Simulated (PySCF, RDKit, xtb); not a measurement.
# Which structure has the formula BSiF?

Only the formula BSiF is given. Aim: find the structure of lowest free energy at 298.15 K, then its properties.

The funnel: GFN2-xTB relaxations, single points with a density functional, relaxations at PBE0-D3(BJ)/def2-SVP, harmonic vibrations (at GFN2-xTB), and a last energy at a higher level. All values are calculated.

1 further run of the same task is left out (it didn't finish).

## (1) Candidates

All bonding patterns within simple valence rules are listed by program: one Lewis structure each, at most two rings and one unusual centre or charged pair. O–O, O–halogen and N–halogen bonds and N–N–N chains are not drawn. That gives 3 candidates.

```
label   SMILES     spin
 c240  FB=[Si]  triplet
 c327  FB=[Si]  singlet
 c918  B#[Si]F  singlet
```

Candidates are built by distance geometry, with a force field where one applies, in up to four conformers (letters a to d). 2 starts with atoms placed at random are added, to find patterns that the rules miss.

## (2) Search with GFN2-xTB

All 6 starts are relaxed the same way. One of them, c901 (atoms placed at random), in full:

Contents of start.xyz:

```xyz
3
c901
B     -1.157870    -0.743810     0.933750
F     -0.110630    -1.094580    -0.991670
Si     0.764180    -1.302920     0.754760
```

Command:

```sh
xtb start.xyz --gfn 2 --opt
```

The program printed (excerpt; [...] marks lines left out):

```text
* xtb version 6.7.1
[...]
          :  # basis functions                  18          :
[...]
          :  # electrons                        14          :
[...]
          :  Hamiltonian                  GFN2-xTB          :
[...]
          :  net charge                          0          :
          :  unpaired electrons                  0          :
[...]
   *** convergence criteria satisfied after 23 iterations ***
[...]
   *** GEOMETRY OPTIMIZATION CONVERGED AFTER 20 ITERATIONS ***
[...]
   *** convergence criteria satisfied after 3 iterations ***
[...]
         ::                     SUMMARY                     ::
         :::::::::::::::::::::::::::::::::::::::::::::::::::::
         :: total energy              -7.576707068628 Eh    ::
         :: gradient norm              0.000016235201 Eh/a0 ::
         :: HOMO-LUMO gap              0.538260719990 eV    ::
         ::.................................................::
         :: SCC energy                -7.615524173142 Eh    ::
         :: -> isotropic ES            0.023551134858 Eh    ::
         :: -> anisotropic ES         -0.000549151018 Eh    ::
         :: -> anisotropic XC         -0.016043019198 Eh    ::
         :: -> dispersion             -0.001192164590 Eh    ::
         :: repulsion energy           0.038817104514 Eh    ::
         :: add. restraining           0.000000000000 Eh    ::
         :: total charge              -0.000000000000 e     ::
         :::::::::::::::::::::::::::::::::::::::::::::::::::::
[...]
         7        1.9999           -0.2689145              -7.3175 (HOMO)
         8        0.0001           -0.2491338              -6.7793 (LUMO)
[...]
     #   Z          covCN         q      C6AA      α(0)
     1   5          1.678     0.180    39.215    13.197
     2   9          0.724    -0.303    12.369     4.153
     3  14          0.958     0.123   238.794    33.576
[...]
     #   Z sym  total        # sym  WBO       # sym  WBO       # sym  WBO
 ---------------------------------------------------------------------------
     1   5      3.176 --     3      2.110     2      1.066
     2   9      1.154 --     1      1.066
     3  14      2.199 --     1      2.110
 ---------------------------------------------------------------------------
[...]
molecular dipole:
                 x           y           z       tot (Debye)
 q only:        0.388      -0.087       0.999
   full:        0.343      -0.084       0.608       1.787
molecular quadrupole (traceless):
[...]
          | TOTAL ENERGY               -7.576707068628 Eh   |
          | GRADIENT NORM               0.000016235201 Eh/α |
          | HOMO-LUMO GAP               0.538260719990 eV   |
           -------------------------------------------------
[...]
```

## (3) Distinct minima at GFN2-xTB

6 of the 6 relaxations converged; the search merged 3 into others by its test of bonds and energy. 3 distinct structures remain:

```
label             start  SMILES after     spin  energy (kcal/mol)
 c901  random and drawn       FB=[Si]  singlet                0.0
c240a             drawn       FB=[Si]  triplet                7.4
c918a             drawn       B#[Si]F  singlet               22.5
```

GFN2-xTB has no spin polarisation, so it can't rank spin states and is rough for open shells.

## (4) Single points on the low minima

A choice of the minima (the low ones first, few conformers of a pattern, up to a cap) and the lowest that fell apart get a single point at r2SCAN-D4/def2-SVP on the tight-binding geometry, and one at HF/STO-3G for comparison. Some singlets are also tried as triplets at the same geometry (label ending in t). The first, c901:

Contents of job.py:

```python
# FB=[Si]
from pyscf import gto, dft

molecule = gto.Mole()
molecule.atom = [
    ('B', (-0.625474, -0.912414, 0.340018)),
    ('F', (-0.709277, -0.921834, -0.991220)),
    ('Si', (0.830431, -1.307062, 1.348042)),
]
molecule.verbose = 3
molecule.basis = 'def2-svp'
molecule.max_memory = 3720
molecule.build()

ks = dft.RKS(molecule)
ks.xc = 'r2scan'
ks = ks.density_fit(auxbasis='def2-universal-jkfit')
ks.conv_tol = 1e-09
ks.max_cycle = 100
ks.disp = 'd4'
ks.grids.level = 3
ks.kernel()
if not ks.converged:
    ks = ks.newton().run(ks.mo_coeff, ks.mo_occ)

e_tot = ks.e_tot
print(f'total energy: {e_tot:.8f} hartree')
```

Command:

```sh
OMP_NUM_THREADS=2 python job.py
```

The program printed:

```text
converged SCF energy = -413.787022890589
total energy: -413.78702289 hartree
```

Run time: 2 s. Hardware: 2 threads of Arm Neoverse V2, shared host; peak memory 0.21 GiB.

Relative energies in kcal/mol, each column from its lowest structure that stays in one piece:

```
 label   SMILES     spin  GFN2-xTB  HF/STO-3G  r2SCAN-D4/def2-SVP
 c240a  FB=[Si]  triplet       7.4        0.0                 0.0
  c901  FB=[Si]  singlet       0.0       41.6                27.7
c918at  B#[Si]F  triplet         –          –                61.5
 c918a  B#[Si]F  singlet      22.5      145.8                90.4
```

## (5) Refinement at PBE0-D3(BJ)/def2-SVP

3 candidates are relaxed at PBE0-D3(BJ)/def2-SVP (chosen among the lowest in one piece, with other spins of them). The first, c240a:

Contents of job.py:

```python
from pyscf import gto, dft
from pyscf.geomopt.geometric_solver import kernel as optimise

system = gto.M(
    atom='''
B       -1.343732      -1.454257      -0.761988
F       -2.566920      -1.941914      -0.538034
Si      -0.286709      -0.049703      -0.200709
''',
    basis='def2-svp',
    max_memory=3720,
    spin=2,
    verbose=3,
)

mf = dft.UKS(system, xc='pbe0')
mf = mf.density_fit(auxbasis='def2-universal-jkfit')
mf.max_cycle = 100
mf.grids.level = 3
mf.conv_tol = 1e-09
mf.disp = 'd3bj'
converged, mol_eq = optimise(mf, maxsteps=120, convergence_set='GAU')
print('converged:', converged)
print(mol_eq.tostring())

mf.reset(mol_eq)
system = mol_eq
mf.kernel()
if not mf.converged:
    mf = mf.newton().run(mf.mo_coeff, mf.mo_occ)
energy = mf.e_tot
print('Final energy', energy)
```

Command:

```sh
OMP_NUM_THREADS=2 python job.py
```

The program printed:

```text
#|     Arguments passed to driver run_optimizer():      |#
convergence_set           GAU
maxiter                   120
----------------------------------------------------------
Custom engine selected.
Bonds will be generated from interatomic distances less than 1.20 times sum of covalent radii
9 internal coordinates being used (instead of 9 Cartesians)
Internal coordinate system (atoms numbered from 1):
Distance 1-2
Distance 1-3
Angle 2-1-3
Translation-X 1-3
Translation-Y 1-3
Translation-Z 1-3
Rotation-A 1-3
Rotation-B 1-3
Rotation-C 1-3
> ===== Optimization Info: ====
> Job type: Energy minimization
> Maximum number of optimization cycles: 120
> Initial / maximum trust radius (Angstrom): 0.100 / 0.300
> Convergence Criteria:
> Will converge when all 5 criteria are reached:
>  |Delta-E| < 1.00e-06
>  RMS-Grad  < 3.00e-04
>  Max-Grad  < 4.50e-04
>  RMS-Disp  < 1.20e-03
>  Max-Disp  < 1.80e-03
> === End Optimization Info ===

Geometry optimization cycle 1
Cartesian coordinates (Angstrom)
 Atom        New coordinates             dX        dY        dZ
   B  -1.343732  -1.454257  -0.761988    0.000000  0.000000  0.000000
   F  -2.566920  -1.941914  -0.538034    0.000000  0.000000  0.000000
  Si  -0.286709  -0.049703  -0.200709    0.000000  0.000000  0.000000

WARN: Mole.unit (angstrom) is changed to Bohr

WARN: HOMO -0.176435475177635 >= LUMO -0.181756438378962

converged SCF energy = -413.665205078737  <S^2> = 2.0258163  2S+1 = 3.0171618
--------------- DFUKS_Scanner gradients ---------------
         x                y                z
0 B     0.0600616526     0.0188639821    -0.0148991945
1 F    -0.0335488775     0.0006036121     0.0169647635
2 Si    -0.0265657563    -0.0193116151    -0.0018515085
----------------------------------------------
cycle 1: E = -413.665205079  dE = -413.665  norm(grad) = 0.0817376
Step    0 : Gradient = 4.719e-02/6.469e-02 (rms/max) Energy = -413.6652050787
Hessian Eigenvalues: 5.00000e-02 5.00000e-02 5.00000e-02 ... 2.28506e-01 2.50000e-01 5.81744e-01

Geometry optimization cycle 2
Cartesian coordinates (Angstrom)
 Atom        New coordinates             dX        dY        dZ
   B  -1.407519  -1.429880  -0.712991   -0.063787  0.024377  0.048997
   F  -2.572999  -2.003793  -0.584851   -0.006079 -0.061879 -0.046817
  Si  -0.215161  -0.017154  -0.209686    0.071548  0.032549 -0.008977
converged SCF energy = -413.674797294542  <S^2> = 2.0188575  2S+1 = 3.0125455
--------------- DFUKS_Scanner gradients ---------------
         x                y                z
0 B     0.0229800474    -0.0041061223    -0.0143766195
1 F    -0.0174982250     0.0009827038     0.0092509469
2 Si    -0.0055947429     0.0029226826     0.0049709524
----------------------------------------------
cycle 2: E = -413.674797295  dE = -0.00959222  norm(grad) = 0.0347695
Step    1 : Displace = 8.025e-02/8.704e-02 (rms/max) Trust = 1.000e-01 (=) Grad = 2.007e-02/2.742e-02 (rms/max) E (change) = -413.6747972945 (-9.592e-03) Quality = 1.421
Hessian Eigenvalues: 4.99965e-02 5.00000e-02 5.00000e-02 ... 1.15580e-01 2.92357e-01 5.52069e-01

Geometry optimization cycle 3
Cartesian coordinates (Angstrom)
 Atom        New coordinates             dX        dY        dZ
   B  -1.483840  -1.367550  -0.626895   -0.076321  0.062330  0.086095
   F  -2.551645  -2.056826  -0.634564    0.021354 -0.053033 -0.049713
  Si  -0.153342  -0.016486  -0.239219    0.061819  0.000668 -0.029533
converged SCF energy = -413.680263019799  <S^2> = 2.0126656  2S+1 = 3.0084319
--------------- DFUKS_Scanner gradients ---------------
         x                y                z
0 B    -0.0119913701    -0.0186415120    -0.0084550510
1 F     0.0082521085     0.0109260801     0.0041180401
2 Si     0.0034134591     0.0077543832     0.0042734471
----------------------------------------------
cycle 3: E = -413.68026302  dE = -0.00546573  norm(grad) = 0.0292791
Step    2 : Displace = 9.564e-02/1.284e-01 (rms/max) Trust = 1.414e-01 (+) Grad = 1.690e-02/2.372e-02 (rms/max) E (change) = -413.6802630198 (-5.466e-03) Quality = 1.304
Hessian Eigenvalues: 4.98535e-02 5.00000e-02 5.00000e-02 ... 6.71516e-02 2.92338e-01 6.62491e-01

Geometry optimization cycle 4
Cartesian coordinates (Angstrom)
 Atom        New coordinates             dX        dY        dZ
   B  -1.526360  -1.314482  -0.560732   -0.042520  0.053068  0.066164
   F  -2.522000  -2.097943  -0.672041    0.029645 -0.041117 -0.037477
  Si  -0.123262  -0.028296  -0.264366    0.030080 -0.011811 -0.025146
converged SCF energy = -413.682278687409  <S^2> = 2.0106653  2S+1 = 3.0071018
--------------- DFUKS_Scanner gradients ---------------
         x                y                z
0 B    -0.0123662439    -0.0135833589    -0.0043274601
1 F     0.0080804357     0.0083970064     0.0022300627
2 Si     0.0043074608     0.0053309207     0.0019517985
----------------------------------------------
cycle 4: E = -413.682278687  dE = -0.00201567  norm(grad) = 0.0234034
Step    3 : Displace = 6.956e-02/9.698e-02 (rms/max) Trust = 2.000e-01 (+) Grad = 1.351e-02/1.887e-02 (rms/max) E (change) = -413.6822786874 (-2.016e-03) Quality = 1.345
Updating Hessian using 3 steps from history
Hessian Eigenvalues: 4.83841e-02 4.99999e-02 5.00000e-02 ... 5.24888e-02 2.72953e-01 5.97268e-01

Geometry optimization cycle 5
Cartesian coordinates (Angstrom)
 Atom        New coordinates             dX        dY        dZ
   B  -1.546493  -1.285293  -0.523013   -0.020133  0.029189  0.037719
   F  -2.506706  -2.119012  -0.685272    0.015294 -0.021069 -0.013230
  Si  -0.116049  -0.043295  -0.281290    0.007212 -0.014999 -0.016924
converged SCF energy = -413.682799528924  <S^2> = 2.0103617  2S+1 = 3.0068999
--------------- DFUKS_Scanner gradients ---------------
         x                y                z
0 B    -0.0026662004    -0.0023228542    -0.0004505079
1 F     0.0009705455     0.0012460134     0.0001905820
2 Si     0.0014466517     0.0012756980     0.0002463802
----------------------------------------------
cycle 5: E = -413.682799529  dE = -0.000520842  norm(grad) = 0.00436107
Step    4 : Displace = 3.654e-02/5.133e-02 (rms/max) Trust = 2.828e-01 (+) Grad = 2.518e-03/3.565e-03 (rms/max) E (change) = -413.6827995289 (-5.208e-04) Quality = 1.101
Eigenvalues below 1.0000e-05 (-2.2664e-01) - returning guess
Hessian Eigenvalues: 5.00000e-02 5.00000e-02 5.00000e-02 ... 1.82437e-01 2.50000e-01 7.56720e-01
Inverse iteration for Cartesians failed
Internal coordinate system may have changed
-- Added: --
LinearAngleX 2-1-3
LinearAngleY 2-1-3
-- Deleted: --
Angle 2-1-3
Refreshing coordinate system and resetting rotations
Updating Hessian using 4 steps from history
Skipping optimization step
Hessian Eigenvalues: 4.64338e-02 4.99952e-02 4.99997e-02 ... 2.48651e-01 2.50027e-01 5.76489e-01

Geometry optimization cycle 6
Cartesian coordinates (Angstrom)
 Atom        New coordinates             dX        dY        dZ
   B  -1.543440  -1.284998  -0.520351    0.003053  0.000295  0.002662
   F  -2.498967  -2.126084  -0.685891    0.007739 -0.007072 -0.000620
  Si  -0.117771  -0.044071  -0.282675   -0.001722 -0.000776 -0.001386
converged SCF energy = -413.68281258926  <S^2> = 2.0103431  2S+1 = 3.0068875
--------------- DFUKS_Scanner gradients ---------------
         x                y                z
0 B    -0.0004202701    -0.0001253241     0.0000959400
1 F    -0.0001456978     0.0001261945    -0.0001053988
2 Si     0.0002860107     0.0001686113    -0.0000172218
----------------------------------------------
cycle 6: E = -413.682812589  dE = -1.30603e-05  norm(grad) = 0.000600273
Step    5 : Displace = 3.184e-03/4.121e-03 (rms/max) Trust = 3.000e-01 (+) Grad = 3.466e-04/4.489e-04 (rms/max) E (change) = -413.6828125893 (-1.306e-05) Quality = 0.903
Hessian Eigenvalues: 3.27944e-02 4.96687e-02 4.99998e-02 ... 2.34835e-01 2.52672e-01 6.04917e-01

Geometry optimization cycle 7
Cartesian coordinates (Angstrom)
 Atom        New coordinates             dX        dY        dZ
   B  -1.537326  -1.288366  -0.520688    0.006114 -0.003368 -0.000336
   F  -2.490084  -2.133639  -0.684583    0.008883 -0.007555  0.001308
  Si  -0.119297  -0.041893  -0.282480   -0.001526  0.002178  0.000195
converged SCF energy = -413.682813344591  <S^2> = 2.0103325  2S+1 = 3.0068805
--------------- DFUKS_Scanner gradients ---------------
         x                y                z
0 B     0.0004358911     0.0005839955     0.0001770422
1 F    -0.0004825588    -0.0001531415    -0.0001170413
2 Si    -0.0002507684    -0.0002829835    -0.0000810023
----------------------------------------------
cycle 7: E = -413.682813345  dE = -7.55331e-07  norm(grad) = 0.000990927
Step    6 : Displace = 1.067e-03/1.233e-03 (rms/max) Trust = 3.000e-01 (=) Grad = 5.721e-04/7.499e-04 (rms/max) E (change) = -413.6828133446 (-7.553e-07) Quality = 0.173
Poor-quality step dominated by net translation/rotation detected; will project out net forces and torques past this point.
Hessian Eigenvalues: 7.92155e-03 4.94117e-02 4.99999e-02 ... 2.48898e-01 3.55556e-01 6.76273e-01

Geometry optimization cycle 8
Cartesian coordinates (Angstrom)
 Atom        New coordinates             dX        dY        dZ
   B  -1.533507  -1.290760  -0.521194    0.003819 -0.002394 -0.000506
   F  -2.484371  -2.138221  -0.683759    0.005713 -0.004581  0.000824
  Si  -0.119734  -0.039942  -0.282125   -0.000437  0.001951  0.000355
converged SCF energy = -413.682813759141  <S^2> = 2.0103301  2S+1 = 3.0068788
--------------- DFUKS_Scanner gradients ---------------
         x                y                z
0 B     0.0004203274     0.0005291988     0.0001191915
1 F    -0.0004083871    -0.0000682841    -0.0000642441
2 Si    -0.0003187485    -0.0003269946    -0.0000703894
----------------------------------------------
cycle 8: E = -413.682813759  dE = -4.1455e-07  norm(grad) = 0.000927353
Step    7 : Displace = 5.343e-04/7.260e-04 (rms/max) Trust = 5.334e-04 (-) Grad = 5.132e-04/7.225e-04 (rms/max) E (change) = -413.6828137591 (-4.146e-07) Quality = 0.105
Hessian Eigenvalues: 4.71541e-02 4.85878e-02 5.00019e-02 ... 2.42568e-01 2.77242e-01 5.34131e-01

Geometry optimization cycle 9
Cartesian coordinates (Angstrom)
 Atom        New coordinates             dX        dY        dZ
   B  -1.533693  -1.290964  -0.521358   -0.000186 -0.000205 -0.000164
   F  -2.484610  -2.137973  -0.683685   -0.000239  0.000247  0.000074
  Si  -0.119356  -0.039935  -0.282033    0.000378  0.000007  0.000091
converged SCF energy = -413.682814175703  <S^2> = 2.0103322  2S+1 = 3.0068803
--------------- DFUKS_Scanner gradients ---------------
         x                y                z
0 B     0.0000775177     0.0002169274     0.0000506455
1 F    -0.0002129963     0.0001109973    -0.0000240399
2 Si    -0.0001701762    -0.0001925971    -0.0000410752
----------------------------------------------
cycle 9: E = -413.682814176  dE = -4.16562e-07  norm(grad) = 0.00042619
Step    8 : Displace = 2.550e-04/3.154e-04 (rms/max) Trust = 2.667e-04 (-) Grad = 1.935e-04/2.534e-04 (rms/max) E (change) = -413.6828141757 (-4.166e-07) Quality = 0.922
Hessian Eigenvalues: 4.71541e-02 4.85878e-02 5.00019e-02 ... 2.42568e-01 2.77242e-01 5.34131e-01
Converged! =D

converged: True
B          -1.53369310       -1.29096437       -0.52135832
F          -2.48461042       -2.13797347       -0.68368516
Si         -0.11935580       -0.03993480       -0.28203310

WARN: HOMO -0.174690775761056 >= LUMO -0.17469091574219

converged SCF energy = -413.682814175733  <S^2> = 2.0103321  2S+1 = 3.0068802
Final energy -413.6828141757327
```

Wall time 14 s (2 threads of Arm Neoverse V2, shared host); peak memory 0.41 GiB.

Energy change by step (eV): 0.0000, -0.2610, -0.4097, -0.4646, -0.4788, -0.4791, -0.4791, -0.4792, -0.4792.

After the run. Bond lengths: B1–F2 1.284 Å, B1–Si3 1.903 Å. Angles: F2–B1–Si3 179.8°.

## (6) The relaxed candidates

```
 label     spin  r2SCAN-D4/def2-SVP (kcal/mol)  PBE0-D3(BJ)/def2-SVP, relaxed (kcal/mol)   time
 c240a  triplet                            0.0                                       0.0   14 s
  c901  singlet                           27.7                                      22.6  7.8 s
c918at  triplet                           61.5                                      56.0   19 s
```

c240a: Bond lengths: B1–F2 1.284 Å, B1–Si3 1.903 Å. Angles: F2–B1–Si3 179.8°.

c901: Bond lengths: B1–F2 1.285 Å, B1–Si3 1.918 Å. Angles: F2–B1–Si3 179.9°.

c918at: Bond lengths: B1–Si3 2.024 Å, F2–Si3 1.640 Å. Angles: B1–Si3–F2 104.0°.

## (7) Vibrations and thermal terms

The lowest few go on as finalists. In this search the thermal terms come from GFN2-xTB at its own nearest minimum. The first, c240a:

Contents of start.xyz:

```xyz
3
c240a
B     -1.533693    -1.290964    -0.521358
F     -2.484610    -2.137973    -0.683685
Si    -0.119356    -0.039935    -0.282033
```

Command:

```sh
xtb start.xyz --gfn 2 --ohess tight --uhf 2
```

The program printed (excerpt; [...] marks lines left out):

```text
* xtb version 6.7.1
[...]
          :  # basis functions                  18          :
[...]
          :  # electrons                        14          :
[...]
          :  Hamiltonian                  GFN2-xTB          :
[...]
          :  net charge                          0          :
          :  unpaired electrons                  2          :
[...]
   *** convergence criteria satisfied after 15 iterations ***
[...]
   *** GEOMETRY OPTIMIZATION CONVERGED AFTER 27 ITERATIONS ***
[...]
   *** convergence criteria satisfied after 3 iterations ***
[...]
         ::                     SUMMARY                     ::
         :::::::::::::::::::::::::::::::::::::::::::::::::::::
         :: total energy              -7.564923113180 Eh    ::
         :: gradient norm              0.000012260938 Eh/a0 ::
         :: HOMO-LUMO gap              1.743005100092 eV    ::
         ::.................................................::
         :: SCC energy                -7.598373014656 Eh    ::
         :: -> isotropic ES            0.023373819487 Eh    ::
         :: -> anisotropic ES          0.000429550416 Eh    ::
         :: -> anisotropic XC         -0.011017584159 Eh    ::
         :: -> dispersion             -0.001182367097 Eh    ::
         :: repulsion energy           0.033449901476 Eh    ::
         :: add. restraining           0.000000000000 Eh    ::
         :: total charge              -0.000000000000 e     ::
         :::::::::::::::::::::::::::::::::::::::::::::::::::::
[...]
         8        1.0000           -0.2559691              -6.9653 (HOMO)
         9                         -0.1919148              -5.2223 (LUMO)
[...]
     #   Z          covCN         q      C6AA      α(0)
     1   5          1.676     0.177    39.318    13.214
     2   9          0.722    -0.291    12.229     4.130
     3  14          0.955     0.114   239.411    33.620
[...]
molecular dipole:
                 x           y           z       tot (Debye)
 q only:        0.639       0.836       0.173
   full:        0.355       0.410       0.083       1.394
molecular quadrupole (traceless):
[...]
          | TOTAL ENERGY               -7.564923113183 Eh   |
          | TOTAL ENTHALPY             -7.555397661558 Eh   |
          | TOTAL FREE ENERGY          -7.584948039828 Eh   |
          | GRADIENT NORM               0.000012336929 Eh/α |
[...]
```

(Continued in part 2 of 2.)
